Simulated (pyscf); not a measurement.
`[NH3]` + `[NH2][TiH]([NH2])[NH2]` → `[NH2][Ti]([NH2])([NH2])[NH2]` + `[H][H]`, a four-centre exchange (singlet surface; H–N, H–Ti broken, N–Ti, H–H formed). PySCF, gas phase, ωB97X-D3(BJ)/def2-SVP geometries. Energies in kJ/mol from the separated reactants.

Small-basis levels: PySCF, no dispersion term, spherical d functions. 

**Question.** In single points HF/3-21G puts the saddle at 35.8 kJ/mol and the reaction energy at -120.7 kJ/mol. Should these be trusted to within a few kcal/mol? Compare with ωB97M-D3(BJ)/def2-TZVP.

**Answer.** ωB97M-D3(BJ)/def2-TZVP gives ΔE‡ = 47.2 kJ/mol and ΔE = -66.4 kJ/mol. HF/3-21G lies 11.4 kJ/mol under it in the barrier and 54.4 kJ/mol under it in the reaction energy, so on this step it does not hold to within 12.6 kJ/mol. ωB97M-D3(BJ)/def2-TZVP has limits of its own. On the reactant side the descent ends in an adduct with a N–Ti contact (not fully relaxed), 56.7 kJ/mol under the separated species and 94.4 kJ/mol under the saddle at ωB97X-D3(BJ)/def2-TZVP. What is counted as formed (N–Ti) is already present as a longer contact in the reactant adduct; forming that adduct is a step of its own. At the saddle there is also a short H–Ti contact that neither side keeps. At ωB97X-D3(BJ)/def2-TZVP the barrier from the zero used here is 37.7 kJ/mol. One saddle was located; it need not be the lowest between these sides.
